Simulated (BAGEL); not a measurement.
# UHF/STO-3G (density fitting with qzvpp-jkfit) run of SiH (SMILES [SiH])

What is the vertical doublet–quartet gap of SiH at UHF/STO-3G (density fitting with qzvpp-jkfit)? 

The results are computed with BAGEL 1.2.2.

3 further runs of the same task are left out: 3 set aside as unsound or not needed.

**1. The structure to begin with**

The species is SiH (2 atoms), meant as a doublet with charge 0. SMILES: `[SiH]`. The shape is that of a GFN2-xTB optimisation.

Bond lengths: Si1–H2 1.517 Å.

**2. A single-point energy at UHF/STO-3G (density fitting with qzvpp-jkfit)**

The input, input.json:

```json
{ "bagel": [

{
  "title": "molecule",
  "basis": "sto-3g",
  "df_basis": "qzvpp-jkfit",
  "angstrom": true,
  "geometry": [
    { "atom": "Si", "xyz": [       0.000000,       0.000000,       0.000000 ] },
    { "atom": "H", "xyz": [       0.000000,       0.000000,       1.516560 ] }
  ]
},

{ "title": "uhf", "nopen": 1 },

{ "title": "print", "file": "orbitals.molden", "orbitals": true }

]}
```

Command:

```
$ BAGEL_NUM_THREADS=1 BAGEL input.json > input.out
```

Standard output:

```text
* using 1 threads per process

  ===============================================================
  ===============================================================

  *** Geometry ***

  { "atom" : "Si", "xyz" : [      0.000000,      0.000000,      0.000000 ] },
  { "atom" : "H", "xyz" : [      0.000000,      0.000000,      2.865883 ] },

  Number of auxiliary basis functions:      146

  Since a DF basis is specified, we compute 2- and 3-index integrals:
    o Being stored without compression. Storage requirement is 0.000 GB

  Number of basis functions:       10
  Number of electrons      :       15

    * METHOD: MOLECULE                             0.01

  *** Open-shell HF ***

  === Nuclear Repulsion ===
     4.8850562783

      * DIIS with orbital gradients will be used.

  === UHF iteration (sto-3g) ===
      0       -286.05424124          0.01177928           0.00
      1       -286.05765902          0.00178260           0.00
      2       -286.05784939          0.00040097           0.00
      3       -286.05789691          0.00003555           0.00
      4       -286.05790882          0.00001124           0.00
      5       -286.05791413          0.00000750           0.00
      6       -286.05791711          0.00000114           0.00
      7       -286.05791718          0.00000029           0.00
      8       -286.05791719          0.00000006           0.00
      9       -286.05791719          0.00000000           0.00
    * SCF iteration converged.

    * S^2 (UHF) is 0.7529

    * Permanent dipole moment:
           (    0.000000,     0.000000,     0.052728) a.u.

    * METHOD: UHF                                  0.03

    * METHOD: PRINT                                0.00

  ===============================================================
```

Wall time 0.2 s (1 thread of Arm Neoverse V2, shared host).

**3. The quartet, same level**

Edit input.json of step 2 so:

```diff
@@ -13,5 +13,12 @@
 
-{ "title": "uhf", "nopen": 1 },
+{
+  "title": "uhf",
+  "nopen": 3
+},
 
-{ "title": "print", "file": "orbitals.molden", "orbitals": true }
+{
+  "title": "print",
+  "file": "orbitals.molden",
+  "orbitals": true
+}
```

Command:

```
$ BAGEL_NUM_THREADS=1 BAGEL input.json > input.out
```

Standard output:

```text
* using 1 threads per process

  ===============================================================
  ===============================================================

  *** Geometry ***

  { "atom" : "Si", "xyz" : [      0.000000,      0.000000,      0.000000 ] },
  { "atom" : "H", "xyz" : [      0.000000,      0.000000,      2.865883 ] },

  Number of auxiliary basis functions:      146

  Since a DF basis is specified, we compute 2- and 3-index integrals:
    o Being stored without compression. Storage requirement is 0.000 GB

  Number of basis functions:       10
  Number of electrons      :       15

    * METHOD: MOLECULE                             0.01

  *** Open-shell HF ***

  === Nuclear Repulsion ===
     4.8850562783

      * DIIS with orbital gradients will be used.

  === UHF iteration (sto-3g) ===
      0       -285.97545483          0.02354004           0.00
      1       -285.99283107          0.01028758           0.00
      2       -285.99631991          0.00657071           0.00
      3       -285.99880154          0.00086623           0.00
      4       -285.99911117          0.00050300           0.00
      5       -285.99926484          0.00022212           0.00
      6       -285.99931761          0.00001469           0.00
      7       -285.99931770          0.00000162           0.00
      8       -285.99931770          0.00000036           0.00
      9       -285.99931770          0.00000003           0.00
     10       -285.99931770          0.00000000           0.00
    * SCF iteration converged.

    * S^2 (UHF) is 3.7501

    * Permanent dipole moment:
           (    0.000000,     0.000000,     0.447774) a.u.

    * METHOD: UHF                                  0.03

    * METHOD: PRINT                                0.00

  ===============================================================
```

Wall time 0.2 s (1 thread of Arm Neoverse V2, shared host).

**4. Outcome**

At UHF/STO-3G (density fitting with qzvpp-jkfit):

| quantity | value |
| --- | --- |
| doublet: total energy | -286.05792 Eh |
| doublet: dipole moment | 0.13 D |
| doublet: ⟨S²⟩ | 0.753 |
| quartet: total energy | -285.99932 Eh |
| quartet: dipole moment | 1.14 D |
| quartet: ⟨S²⟩ | 3.750 |
| vertical energy of the quartet above the doublet | 1.595 eV |

At this shape the quartet lies 1.59 eV (154 kJ/mol) above the doublet. In a minimal basis such a difference can be off by several eV, whatever the method.
